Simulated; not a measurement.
This script for the interaction energy of a dimer with the counterpoise correction of CO2, SMILES O=C=O with the Python package of the program (0.2.0) holds a mistake.

Script `dimer.py`:
```python
"""Interaction energy of two CO2 molecules, with the counterpoise correction."""

import logging
import sys

import dft as az
import numpy as np

logging.basicConfig(stream=sys.stdout, format="%(levelname)s:%(name)s:%(message)s")
log = logging.getLogger("dft_job")
log.setLevel(logging.INFO)

FIRST = [
    ("O", (0.3674, -1.0795, 0.0872)),
    ("C", (0.0002, 0.0001, 0.0001)),
    ("O", (-0.3675, 1.0794, -0.0873)),
]
SECOND = [
    ("O", (0.5571, 3.0283, -1.7828)),
    ("C", (1.6807, 3.0899, -1.9871)),
    ("O", (2.8041, 3.1517, -2.192)),
]

def energy(atoms, ghosts=()):
    molecule = az.Crystal.molecule()
    for symbol, xyz in atoms:
        molecule = molecule.atom(symbol, xyz)
    calc = (
        molecule.calculation()
        .basis(gaussian="def2-SVP")
        .correlation("mp2")
        .stress()
    )
    deck = calc.input()
    if ghosts:
        deck = deck.set(az.key.basis.gaussian.ghost_atoms, [{"symbol": s, "position_ang": list(xyz)} for s, xyz in ghosts])
    return az.Session.from_dict(deck).plan().execute().report["free_energy_ev"]


def main() -> None:
    # ghost atoms carry the functions of the partner
    direction = np.array([0.416, 0.7648, -0.4919])
    log.info("shift (A)   counterpoise-corrected interaction (kJ/mol)")
    for shift in (-0.3, 0.0, 0.4, 1.0, 2.0):
        moved = [(s, tuple(np.round(np.array(xyz) + shift * direction, 4))) for s, xyz in SECOND]
        gain = energy(FIRST + moved) - energy(FIRST, moved) - energy(moved, FIRST)
        log.info(f"{shift:8.2f} {96.485332 * gain:14.3f}")


if __name__ == "__main__":
    main()
```

Running `python dimer.py` prints:
```text
INFO:dft_job:shift (A)   counterpoise-corrected interaction (kJ/mol)
Traceback (most recent call last):
  File "dimer.py", line 51, in <module>
    main()
    ~~~~^^
  File "dimer.py", line 46, in main
    gain = energy(FIRST + moved) - energy(FIRST, moved) - energy(moved, FIRST)
           ~~~~~~^^^^^^^^^^^^^^^
  File "dimer.py", line 37, in energy
    return az.Session.from_dict(deck).plan().execute().report["free_energy_ev"]
           ~~~~~~~~~~~~~~~~~~~~^^^^^^
  ...
dft.RefusalError: invalid value for `basis.gaussian`: such a run doesn't read output.stress; remove what it names
```
(Library frames cut from the traceback.)

What is wrong, and how is it mended?

The fault: a molecule has no stress. Mended:

```diff
--- before
+++ after
@@ -31,3 +31,2 @@
         .correlation("mp2")
-        .stress()
     )
```

After the fix:

```console
$ python dimer.py
INFO:dft_job:shift (A)   counterpoise-corrected interaction (kJ/mol)
INFO:dft_job:   -0.30         20.042
INFO:dft_job:    0.00          7.027
INFO:dft_job:    0.40          1.924
INFO:dft_job:    1.00          0.443
INFO:dft_job:    2.00          0.200
```

The dimer is a generated trial pose of unrelaxed monomers, not a minimum, so the figure is no binding energy, and the basis set is small. Finished in 8.1 s on 1 thread of Arm Neoverse V1, with other jobs on the host, peak memory 0.2 GiB.

(Lines on the test bed's own set-up are left out of the output.)
